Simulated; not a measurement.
Input file:

```yaml
crystal:
  periodic: [false, false, false]
  atoms:
    - {symbol: Ge, position_ang: [0.000000, 0.000000, 1.139056]}
    - {symbol: Mg, position_ang: [0.000000, 0.000000, -0.211789]}
    - {symbol: H, position_ang: [0.000000, 0.000000, -0.927267]}
basis:
  gaussian: {orbitals: def2-mTZVP, point_charges: [{charge: -0.50, position_ang: [3.346, -0.717, 0.571]}]}
magnetization: {spin_polarized: true, initial_magnetization: 3}
correlation: {method: ccsd_t, electrons: valence}
output: {forces: true}
```

```sh
$ dft run in.yaml --threads 1 --pin off --events-out ev --progress --plain --max-ram 2393MiB
```

Problem. What does the program do with this input?

Solution. Converged. The input was made wrong on purpose (coordinates in the wrong unit), so the run isn't a sound calculation of what was asked.
```
524 factors; integrals over basis functions are off by at most 5.1e-4 eV
mean field evaluation 1: about -61876.5659 eV, gradient 1.1e1 eV
mean field evaluation 2: about -61876.7279 eV, gradient 1.1e1 eV
mean field evaluation 4: about -61877.6755 eV, gradient 1.2e0 eV
mean field evaluation 8: about -61877.7060 eV, gradient 1.5e-1 eV
mean field evaluation 16: about -61877.7072 eV, gradient 5.8e-6 eV
mean field evaluation 32: about -61875.4836 eV, gradient 6.5e-1 eV
mean field evaluation 64: about -61873.5941 eV, gradient 1.5e1 eV
mean field evaluation 96: about -61875.2604 eV, gradient 2.7e-3 eV
mean field -61877.70718920 eV, -2273.9637969867 hartree, gradient 5.8e-6 eV, S^2 3.755112; 2 other end points of the search recorded, 0 dependent functions left out
determinant -61877.70718920 eV, -2273.9637969867 hartree, with singles and doubles -61885.59142658 eV, -2274.2535373663 hartree
determinant -61875.50568777 eV, -2273.8828933014 hartree, with singles and doubles -61883.18840862 eV, -2274.1652280852 hartree
determinant -61875.26036300 eV, -2273.8738777823 hartree, with singles and doubles -61882.95276674 eV, -2274.1565684058 hartree
10 core orbitals not correlated: weight in the atoms' cores, before any rotation towards them, 0.998 or more for the frozen orbitals, at most 0.001 for the correlated occupied ones
reference -61877.70718920 eV, -2273.9637969867 hartree; 14, 11 occupied and 29, 32 virtual orbitals, 524 factors
second order -7.54336430 eV of doubles, -0.00000000 eV of singles
cycle   1  -7.88365301 eV  change    5.8e-4 eV  update   6.9e-4
cycle   2  -7.88402139 eV  change   -3.7e-4 eV  update   4.9e-4
cycle   3  -7.88374509 eV  change    2.8e-4 eV  update   2.4e-4
cycle   4  -7.88375193 eV  change   -6.8e-6 eV  update   1.3e-4
cycle   5  -7.88391028 eV  change   -1.6e-4 eV  update   4.3e-5
cycle   6  -7.88388124 eV  change    2.9e-5 eV  update   1.9e-5
cycle   7  -7.88385851 eV  change    2.3e-5 eV  update   6.9e-6
cycle   8  -7.88385790 eV  change    6.2e-7 eV  update   1.8e-6
cycle   9  -7.88385893 eV  change   -1.0e-6 eV  update   8.0e-7
perturbative correction -0.20868576 eV, -0.0076690601 hartree
the calculation of the forces begins
Total energy: -61885.79973388 eV, -2274.2611925185 hartree
Atom 0 at     0.000000     0.000000     1.139056 Å, force    -0.184342     0.039502    69.029498 eV/Å
Atom 1 at     0.000000     0.000000    -0.211789 Å, force     0.587780    -0.125953    11.569925 eV/Å
Atom 2 at     0.000000     0.000000    -0.927267 Å, force    -0.242040     0.051866   -80.538998 eV/Å
Dipole moment:     0.154442    -0.033095    -0.105523 e Å
```

Cost: the CCSD(T)/def2-mTZVP run behind this (3 atoms in its input) took 20 s of wall time on one thread of Arm Neoverse V1. The host was shared, so the time is rough. The program was a development build.
